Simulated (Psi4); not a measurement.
# CCSD(T)/6-31G(d) (spherical functions, sweep point 4) run of C3H7N (SMILES NC1CC1)

What is the vertical singlet–triplet gap of C3H7N at CCSD(T)/6-31G* (spherical functions, sweep point 4)? The job is set up through a Python script.

The calculation is run with Psi4 1.11.

4 further runs of the same task are left out: 4 that didn't finish.

## (1) The system as given

C3H7N: 11 atoms, total charge 0, spin state singlet. As SMILES, `NC1CC1`. The coordinates come from a PBE0-D4/def2-TZVP relaxation. This is one conformer, not always the lowest.

Bond lengths: N1–C2 1.432 Å, C2–C3 1.495 Å, C2–C4 1.495 Å, C3–C4 1.500 Å, N1–H5 1.012 Å, N1–H6 1.012 Å, C2–H7 1.090 Å, C3–H8 1.083 Å, C3–H9 1.083 Å, C4–H10 1.083 Å, C4–H11 1.083 Å. Some angles: N1–C2–C3 116.9°, N1–C2–C4 116.9°, C3–C2–C4 60.2°, C2–C3–C4 59.9°, C2–C4–C3 59.9°, N1–C2–H7 118.3°, C3–C2–H7 115.8°, C4–C2–H7 115.8°, C2–N1–H5 111.1°, C2–N1–H6 111.1°.

## (2) A single-point energy at CCSD(T)/6-31G(d) (spherical functions, sweep point 4)

The input, run.py:

```python
import psi4

psi4.set_memory(1600000000)
psi4.set_num_threads(1)
psi4.core.set_output_file('psi4.out', False)

geom = psi4.geometry("""
0 1
N     -2.15676332     1.74346132    -0.83017558
C      0.30948045     0.92551227    -0.07118598
C      0.43539290    -1.20146897     1.78492191
C      1.12472719    -1.64071691    -0.92844134
H     -2.10976583     2.55317117    -2.56288436
H     -2.86136661     3.03223564     0.39568975
H      1.80438609     2.33555031     0.08033226
H      1.92912691    -1.18544410     3.18299799
H     -1.35619975    -1.95305085     2.42536899
H      3.09416197    -1.92782300    -1.40281929
H     -0.21318000    -2.68138909    -2.07380435
units au
symmetry c1
""")

psi4.set_options({
    'puream': True,
    'scf_type': 'pk',
    'num_frozen_docc': 4,
})

e_tot, wfn = psi4.energy('ccsd(t)/6-31G*', molecule=geom, return_wfn=True)
print('E =', round(e_tot, 9))
```

The run is started by

```sh
$ python run.py
```

psi4.out (excerpt; [...] marks lines left out):

```text
[...]
  Running in c1 symmetry.
[...]
  Nuclear repulsion =  125.756685795976182
[...]
  Multiplicity = 1
[...]
  Nalpha       = 16
  Nbeta        = 16
[...]
    Number of basis functions: 70
[...]
   @RHF iter   1:  -171.97660432911195   -3.31104e-01   6.00530e-03 ADIIS/DIIS
[...]
   @RHF iter  11:  -172.08096773054172   -8.92442e-12   7.16046e-09 DIIS
[...]
    Orbital Energies [Eh]
    ---------------------
    Doubly Occupied:
       1A    -15.537022     2A    -11.246587     3A    -11.212014
       4A    -11.211362     5A     -1.199446     6A     -1.085982
       7A     -0.816265     8A     -0.786673     9A     -0.679329
      10A     -0.643571    11A     -0.620040    12A     -0.544999
      13A     -0.506101    14A     -0.440206    15A     -0.405536
      16A     -0.376931
[...]
  @RHF Final Energy:  -172.08096773054172
   => Energetics <=
    Nuclear Repulsion Energy =            125.7566857959761819
    One-Electron Energy =                -481.0511802727728536
    Two-Electron Energy =                 183.2135267462549564
    Total Energy =                       -172.0809677305417154
[...]
 Multipole Moments:
 ------------------------------------------------------------------------------------
     Multipole            Electronic (a.u.)      Nuclear  (a.u.)        Total (a.u.)
 ------------------------------------------------------------------------------------
 L = 1.  Multiply by 2.5417464519 to convert [e a0] to [Debye]
 Dipole X            :         -0.3612278            0.6006128            0.2393849
 Dipole Y            :          0.5114677           -0.0133581            0.4981096
 Dipole Z            :         -0.1745550            0.1547144           -0.0198405
 Magnitude           :                                                    0.5530027
[...]
      * MP2 total energy                      = -172.628296331321536
[...]
      * CCSD total energy                     = -172.670007865929193
[...]
      * CCSD(T) total energy                  = -172.686563221431243
```

Standard output:

```text
E = -172.686563221
```

Run time: 16 s. Hardware: 1 thread of Intel Xeon at 2.70GHz, shared host; peak memory 0.37 GiB.

## (3) The triplet

The input, run.py:

```python
import psi4

psi4.set_memory('1600 MB')
psi4.set_num_threads(1)
psi4.set_output_file('run.log', False)

m = psi4.geometry("""
0 3
N     -2.15676332     1.74346132    -0.83017558
C      0.30948045     0.92551227    -0.07118598
C      0.43539290    -1.20146897     1.78492191
C      1.12472719    -1.64071691    -0.92844134
H     -2.10976583     2.55317117    -2.56288436
H     -2.86136661     3.03223564     0.39568975
H      1.80438609     2.33555031     0.08033226
H      1.92912691    -1.18544410     3.18299799
H     -1.35619975    -1.95305085     2.42536899
H      3.09416197    -1.92782300    -1.40281929
H     -0.21318000    -2.68138909    -2.07380435
units au
symmetry c1
""")

options = {'reference': 'uhf', 'puream': True, 'scf_type': 'pk', 'num_frozen_docc': 4, 'maxiter': 100}
psi4.set_options(options)

result, w = psi4.energy('ccsd(t)/6-31G*', molecule=m, return_wfn=True)
print(f'ccsd(t)/6-31G* energy: {result:.10f} Eh')
for k, v in sorted(psi4.core.scalar_variables().items()):
    print(f'{k:45s} {v:18.10f}')
```

The run is started by

```sh
$ python run.py
```

run.log (excerpt; [...] marks lines left out):

```text
[...]
  Running in c1 symmetry.
[...]
  Nuclear repulsion =  125.756685795976182
[...]
  Multiplicity = 3
[...]
  Nalpha       = 17
  Nbeta        = 15
[...]
    Number of basis functions: 70
[...]
   @UHF iter   1:  -171.65329207444455   -7.79128e-03   4.96381e-03 DIIS/ADIIS
[...]
   @UHF iter  18:  -171.81917003979396   -3.97904e-12   9.87014e-09 DIIS
[...]
   @S^2 Observed:                2.009259483E+00
[...]
    Orbital Energies [Eh]
    ---------------------
    Alpha Occupied:
       1A    -15.669888     2A    -11.289615     3A    -11.245718
       4A    -11.245059     5A     -1.323059     6A     -1.151487
       7A     -0.850688     8A     -0.848201     9A     -0.756075
      10A     -0.729030    11A     -0.675868    12A     -0.627437
      13A     -0.577083    14A     -0.538233    15A     -0.447336
      16A     -0.445016    17A     -0.063480
    Alpha Virtual:
      18A      0.228171    19A      0.232959    20A      0.244048
      21A      0.289405    22A      0.300794    23A      0.306943
      24A      0.363402    25A      0.393584    26A      0.407575
[...]
  @UHF Final Energy:  -171.81917003979396
   => Energetics <=
    Nuclear Repulsion Energy =            125.7566857959761819
    One-Electron Energy =                -479.1993693162958152
    Two-Electron Energy =                 181.6235134805256735
    Total Energy =                       -171.8191700397939599
  UHF NO Occupations:
  HONO-2 :   15  A 1.9981873
  HONO-1 :   16  A 1.0000000
[...]
 Multipole Moments:
 ------------------------------------------------------------------------------------
     Multipole            Electronic (a.u.)      Nuclear  (a.u.)        Total (a.u.)
 ------------------------------------------------------------------------------------
 L = 1.  Multiply by 2.5417464519 to convert [e a0] to [Debye]
 Dipole X            :          0.1547354            0.6006128            0.7553482
 Dipole Y            :         -0.7855761           -0.0133581           -0.7989342
 Dipole Z            :          0.1665058            0.1547144            0.3212203
 Magnitude           :                                                    1.1454384
[...]
      * MP2 total energy                      = -172.341749886509774
[...]
      * CCSD total energy                     = -172.389657279373239
[...]
      * CCSD(T) total energy                     = -172.407048362850077
```

Wall time 68 s (1 thread of Intel Xeon at 2.70GHz, shared host); peak memory 0.38 GiB.

## (4) What came out

Level: CCSD(T)/6-31G* (spherical functions, sweep point 4), 4 core orbitals frozen.

```
                                                           quantity          value
                                              singlet: total energy  -172.68656 Eh
                       singlet: HOMO energy (Hartree–Fock orbitals)      -10.26 eV
                       singlet: LUMO energy (Hartree–Fock orbitals)        6.44 eV
                     singlet: HOMO–LUMO gap (Hartree–Fock orbitals)       16.70 eV
               singlet: correlation energy (4 core orbitals frozen)     -605.6 mEh
                                            singlet: (T) correction     -16.56 mEh
                                             singlet: T1 diagnostic          0.008
                                              triplet: total energy  -172.40705 Eh
triplet: HOMO energy (Hartree–Fock orbitals) (highest over α and β)       -1.73 eV
 triplet: LUMO energy (Hartree–Fock orbitals) (lowest over α and β)        1.06 eV
               triplet: correlation energy (4 core orbitals frozen)     -587.9 mEh
                                            triplet: (T) correction     -17.39 mEh
                         triplet: ⟨S²⟩ of the reference determinant          2.009
                                             triplet: T1 diagnostic          0.029
                   vertical energy of the triplet above the singlet       7.606 eV
```

**Reading.** At this shape the triplet lies 7.61 eV (175 kcal/mol) above the singlet. The triples (singlet) make up 2.7 % of the correlation energy. The triples (triplet) make up 3.0 % of the correlation energy.
